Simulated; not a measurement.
Trial structure: Dimethylamine (intended: SMILES CNC), torsions set: C1-N2-C3-H8 = 90 deg, H4-C1-N2-C3 = 60 deg.

```xyz
10

C      1.1920     0.1807     0.1201
N     -0.0120     0.1924    -0.6842
C     -1.2071    -0.0509     0.0964
H      1.3677    -0.7755     0.6389
H      1.1140     0.9657     0.8728
H      2.0482     0.3949    -0.5174
H      0.0633    -0.5119    -1.4139
H     -1.6689     0.8658     0.4946
H     -0.9590    -0.7078     0.9298
H     -1.9383    -0.5537    -0.5369
```
Charge 0, spin multiplicity 1.

Q: Does this structure survive relaxation with PBE0-D3(BJ)/def2-TZVP, restricted, and what comes out?

A: After 7 energy evaluations the energy has fallen by 1.95 kcal/mol and the intended bonds are there. The end point (Cs): minimum. The set torsions now read 65, 55°.

Final geometry:
```xyz
10

C      1.1784     0.2432     0.1101
N     -0.0093     0.1124    -0.7018
C     -1.1995    -0.1185     0.0837
H      1.3537    -0.6090     0.7893
H      1.0991     1.1422     0.7285
H      2.0561     0.3593    -0.5288
H      0.1122    -0.6381    -1.3687
H     -1.4058     0.7621     0.6992
H     -1.1275    -0.9854     0.7632
H     -2.0576    -0.2686    -0.5744
```

Bonds are judged by distance (1.2 times the sum of covalent radii, 1.32 for bridging hydrogen, 1.5 where pieces are held stiffly; atoms across a flat four-ring of two O, N, S or halogen bridges, and doubly bridged s-block atoms, are not joined).
